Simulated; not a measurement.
**One shape, several levels: C5H8 (spiropentane)**

We compute a comparison of 6 runs (HF/3-21G, B2PLYP/cc-pVDZ, PBE0/cc-pVDZ, revPBE/cc-pVDZ, RPA@PBE0/cc-pVDZ, CCSD(T)/cc-pVDZ) of C5H8 (spiropentane). 

The calculation is run with an electronic-structure code.

24 further runs of the same task are left out: 24 set aside as unsound or not needed. Runs told in other sessions of the task aren't counted.

## Step 1: The system as given

C5H8 has 13 atoms, charge 0, and is taken as a singlet. SMILES: `C1CC12CC2`. The C2–H8 distance was set to 1.626 Å, away from the relaxed value. At this shape a bond of the SMILES string is far longer than usual.

Bond lengths: C1–C2 1.518 Å, C1–C3 1.473 Å, C2–C3 1.473 Å, C3–C4 1.473 Å, C3–C5 1.473 Å, C4–C5 1.518 Å, C1–H6 1.084 Å, C1–H7 1.084 Å, C2–H9 1.084 Å, C4–H10 1.084 Å, C4–H11 1.084 Å, C5–H12 1.084 Å, C5–H13 1.084 Å. Some angles: C1–C2–C3 59.0°, C2–C1–C3 59.0°, C1–C3–C2 62.0°, C1–C3–C4 137.3°, C1–C3–C5 137.3°, C2–C3–C4 137.3°, C2–C3–C5 137.3°, C4–C3–C5 62.0°, C3–C4–C5 59.0°, C3–C5–C4 59.0°. A long bond or contact: C2–H8 1.626 Å.

## Step 2: The energy at HF/3-21G (run 1)

in.yaml

```yaml
crystal:
  periodic: [false, false, false]
  atoms:
    - {symbol: C, position_ang: [-0.139894, 0.287145, 1.536696]}
    - {symbol: C, position_ang: [-0.529764, -0.940235, 0.732966]}
    - {symbol: C, position_ang: [0.488166, 0.000745, 0.235796]}
    - {symbol: C, position_ang: [1.852556, -0.072945, -0.313594]}
    - {symbol: C, position_ang: [0.769776, 0.728935, -1.012904]}
    - {symbol: H, position_ang: [0.443636, 0.132385, 2.437346]}
    - {symbol: H, position_ang: [-0.858604, 1.096805, 1.596256]}
    - {symbol: H, position_ang: [-1.994280, -0.942410, 0.025600]}
    - {symbol: H, position_ang: [-0.203864, -1.906095, 1.102476]}
    - {symbol: H, position_ang: [2.172246, -0.997895, -0.780404]}
    - {symbol: H, position_ang: [2.641206, 0.478275, 0.186236]}
    - {symbol: H, position_ang: [0.373896, 0.333905, -1.941814]}
    - {symbol: H, position_ang: [0.842916, 1.810085, -0.975214]}
basis:
  gaussian: {orbitals: 3-21G.json}
hamiltonian: {xc: hf}
accuracy: high
output: {orbitals: {seedname: orbitals}}
```

The basis set 3-21G is read from a file made from the Basis Set Exchange's data (not shown).

Started as:

```
dft run in.yaml --threads 1 --pin off --max-ram 3480MiB --events-out events.jsonl --progress --plain --runs-dir runs
```

Standard output:

```text
Warning: RAYON_NUM_THREADS=1 ignored (pool sized by the plan → 1); use --threads N
Functional definition: HF
  name "HF"
  exchange = exact_x
  correlation = 0
1554 factors; integrals over basis functions are off by at most 3.5e-9 eV
mean field evaluation 1: about -5242.2740 eV, gradient 2.4e1 eV
mean field evaluation 2: about -5242.7673 eV, gradient 2.4e1 eV
mean field evaluation 4: about -5244.4943 eV, gradient 2.7e0 eV
mean field evaluation 8: about -5244.5133 eV, gradient 1.3e-1 eV
mean field evaluation 16: about -5244.5134 eV, gradient 1.6e-8 eV
mean field -5244.51340905 eV, -192.7323129236 hartree, gradient 1.6e-8 eV, S^2 0.000000; 0 other end points of the search recorded, 0 dependent functions left out
reference -5244.51340905 eV, -192.7323129236 hartree; 19, 19 occupied and 42, 42 virtual orbitals, 1554 factors
Total energy: -5244.51340905 eV, -192.7323129236 hartree
```

Wall time 0.93 s (1 thread of Arm Neoverse V2, shared host); peak memory 0.14 GiB.

## Step 3: A single-point energy at B2PLYP/cc-pVDZ (run 2)

job.yaml

```yaml
crystal:
  periodic: [false, false, false]
  atoms:
    - {symbol: C, position_ang: [-0.139894, 0.287145, 1.536696]}
    - {symbol: C, position_ang: [-0.529764, -0.940235, 0.732966]}
    - {symbol: C, position_ang: [0.488166, 0.000745, 0.235796]}
    - {symbol: C, position_ang: [1.852556, -0.072945, -0.313594]}
    - {symbol: C, position_ang: [0.769776, 0.728935, -1.012904]}
    - {symbol: H, position_ang: [0.443636, 0.132385, 2.437346]}
    - {symbol: H, position_ang: [-0.858604, 1.096805, 1.596256]}
    - {symbol: H, position_ang: [-1.994280, -0.942410, 0.025600]}
    - {symbol: H, position_ang: [-0.203864, -1.906095, 1.102476]}
    - {symbol: H, position_ang: [2.172246, -0.997895, -0.780404]}
    - {symbol: H, position_ang: [2.641206, 0.478275, 0.186236]}
    - {symbol: H, position_ang: [0.373896, 0.333905, -1.941814]}
    - {symbol: H, position_ang: [0.842916, 1.810085, -0.975214]}
basis:
  gaussian:
    orbitals: cc-pVDZ
hamiltonian:
  xc: {name: B2PLYP}
correlation:
  frozen_orbitals: {C: 1, H: 0}
accuracy: high
output: {orbitals: {seedname: orbitals}}
```

Started as:

```
dft run job.yaml --threads 1 --pin off --max-ram 3480MiB --events-out events.jsonl --progress --plain --runs-dir runs
```

Standard output, cut to the lines that bear on the results:

```text
Warning: RAYON_NUM_THREADS=1 ignored (pool sized by the plan → 1); use --threads N
Functional definition: B2PLYP
  name "B2PLYP"
[...]
2685 factors; integrals over basis functions are off by at most 3.3e-9 eV
[...]
mean field -5299.08313034 eV, -194.7377131924 hartree, gradient 3.5e-8 eV, S^2 0.000000; 0 other end points of the search recorded, 0 dependent functions left out
5 core orbitals not correlated: weight in the atoms' cores, before any rotation towards them, 1.000 or more for the frozen orbitals, at most 0.000 for the correlated occupied ones
reference -5299.08315872 eV, -194.7377142353 hartree; 14, 14 occupied and 91, 91 virtual orbitals, 2685 factors
second order -23.27181048 eV of doubles, -0.00000000 eV of singles
Total energy: -5305.36654755 eV, -194.9686245158 hartree
```

Run time: 16 s. Hardware: 1 thread of Arm Neoverse V2, shared host; peak memory 0.43 GiB.

Runs 3 to 5 aren't shown in full; the table further down has their settings and results.

## Step 4: The energy at CCSD(T)/cc-pVDZ (run 6)

input.yaml

```yaml
crystal:
  periodic: [false, false, false]
  atoms:
    - {symbol: C, position_ang: [-0.139894, 0.287145, 1.536696]}
    - {symbol: C, position_ang: [-0.529764, -0.940235, 0.732966]}
    - {symbol: C, position_ang: [0.488166, 0.000745, 0.235796]}
    - {symbol: C, position_ang: [1.852556, -0.072945, -0.313594]}
    - {symbol: C, position_ang: [0.769776, 0.728935, -1.012904]}
    - {symbol: H, position_ang: [0.443636, 0.132385, 2.437346]}
    - {symbol: H, position_ang: [-0.858604, 1.096805, 1.596256]}
    - {symbol: H, position_ang: [-1.994280, -0.942410, 0.025600]}
    - {symbol: H, position_ang: [-0.203864, -1.906095, 1.102476]}
    - {symbol: H, position_ang: [2.172246, -0.997895, -0.780404]}
    - {symbol: H, position_ang: [2.641206, 0.478275, 0.186236]}
    - {symbol: H, position_ang: [0.373896, 0.333905, -1.941814]}
    - {symbol: H, position_ang: [0.842916, 1.810085, -0.975214]}
basis:
  gaussian:
    orbitals: cc-pVDZ
total_charge: 0
correlation:
  method: ccsd_t
  frozen_orbitals: {C: 1, H: 0}
accuracy: high
scf:
  omitted_lower_state_checks: [cluster_reference, increment]
```

Started as:

```
dft run input.yaml --threads 1 --pin off --max-ram 3480MiB --events-out events.jsonl --progress --plain --runs-dir runs
```

Standard output:

```text
Warning: RAYON_NUM_THREADS=1 ignored (pool sized by the plan → 1); use --threads N
[... 11 lines left out ...]
5 core orbitals not correlated: weight in the atoms' cores, before any rotation towards them, 1.000 or more for the frozen orbitals, at most 0.000 for the correlated occupied ones
[... 24 lines left out ...]
Total energy: -5296.01593077 eV, -194.6249956872 hartree
Checks for a lower state left out: cluster_reference, increment
```

Wall time 52 s (1 thread of Arm Neoverse V2, shared host); peak memory 1.1 GiB.

## Step 5: The series

```tsv
run	level	frozen core orbitals	energy (Eh)	HOMO energy (eV)	LUMO energy (eV)	HOMO–LUMO gap (eV)	wall time
1	HF/3-21G	–	-192.732313	-10.50	4.53	15.02	0.93 s
2	B2PLYP/cc-pVDZ	5	-194.968625	-8.74	1.39	10.13	16 s
3	PBE0/cc-pVDZ	–	-194.970849	-7.71	0.01	7.72	11 s
4	revPBE/cc-pVDZ	–	-195.156703	-6.43	-0.94	5.48	8.7 s
5	RPA@PBE0/cc-pVDZ	5	-194.855080	–	–	–	20 s
6	CCSD(T)/cc-pVDZ	5	-194.624996	–	–	–	52 s
```

## Step 6: What came out

```
                                          quantity          value
                               run 6: total energy  -194.62500 Eh
run 6: correlation energy (5 core orbitals frozen)     -779.3 mEh
                             run 6: (T) correction     -26.86 mEh
                              run 6: T1 diagnostic          0.009
```

Over runs 1, 2, 3, 4 the HOMO–LUMO gap runs from 5.48 eV (revPBE/cc-pVDZ) to 15.02 eV (HF/3-21G). The two ends differ in method and basis. Totals of different functionals can't be ranked against each other. In runs 1, 3, 4 a closed-shell determinant meets a far-stretched bond; if it breaks into open shells, such a determinant describes it badly, and no broken-symmetry solution was shown. All runs together took 1.8 min, the longest 52 s.
